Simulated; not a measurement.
C3H3NO can be A, `NC=C=C=O`, or B, `c1cnoc1`.

Isolated molecules relaxed with PBE0-D4/def2-TZVP; ΔE leaves out vibrations. CCSD(T)/CBS is the MP2 limit (def2-TZVPP, def2-QZVPP) plus CCSD(T) − MP2 in def2-TZVPP, frozen cores. DFT in def2-TZVPP. B3LYP here is the variant with VWN-RPA as its local correlation; programs differ in this. Each species was taken in one conformer, which may not be the lowest.

Which is lower in electronic energy at CCSD(T)/CBS, and by how much? (Best estimate.)

The program gave: A, by 0.9 kJ/mol. So small a gap doesn't settle the order.

Give E(B) − E(A) in kJ/mol with MP2/def2-TZVPP, B2PLYP, B3LYP, CCSD(T)/def2-TZVPP, LDA (SPW92), PBE0-D4, CCSD(T)/def2-SVP. (Estimate.)

The calculation gave: MP2/def2-TZVPP 5.4, B2PLYP 27.5, B3LYP 38.7, CCSD(T)/def2-TZVPP -0.6, LDA (SPW92) 7.2, PBE0-D4 12.5, CCSD(T)/def2-SVP 0.7. The order is the other way round with CCSD(T)/def2-TZVPP.

Does the order hold for the free energy at 298.15 K (harmonic terms from PBE0-D4)? (An estimate is asked.)

The calculation gave: Yes: G(B) − G(A) = +10.7 kJ/mol, for one conformer each.

Largest T1 diagnostic: 0.019.

The D4 term adds −4.4 kJ/mol with B3LYP and −2.0 kJ/mol with PBE0; it sums over pairs of atoms, weighted by their polarisabilities, and B3LYP, whose exchange is more repulsive, gets the larger term. From BLYP to BHLYP (50 % exact exchange), in def2-TZVPP and without D4, E(B) − E(A) moves by −30.5 kJ/mol.

Wall-clock times of runs on species here (8 atoms): PBE0-D4/def2-TZVPP single point (2 runs), 1.2 to 2.7 s each; MP2/def2-QZVPP single point (2 runs), 9.5 to 19 s each; PBE0-D4/def2-TZVP relaxation (2 runs), 10 to 28 s each; PBE0-D4/def2-TZVP vibrational analysis (2 runs), 50 s to 1.8 min each. They ran on 2 to 4 threads of Arm Neoverse V1 or Arm Neoverse V2. The hosts were shared, and the program was a development build.
